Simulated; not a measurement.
**Energy of hypothetical simple cubic Mo (space group No. 221, one atom per cell) less that of bcc Mo, by level of theory**

No measured value is used here.

```tsv
level (code)	value (meV/atom)
PBE	1151
PBEsol	1200
PBE-D3(BJ)	(withheld)
r²SCAN	1214
```

Q: What belongs in the gaps?

A: 
- PBE-D3(BJ), value (meV/atom): 1224

Each level is taken at its own relaxed cell. The program's density-functional and Hartree–Fock values are scalar-relativistic unless marked +SOC, with PAW data made under PBE.
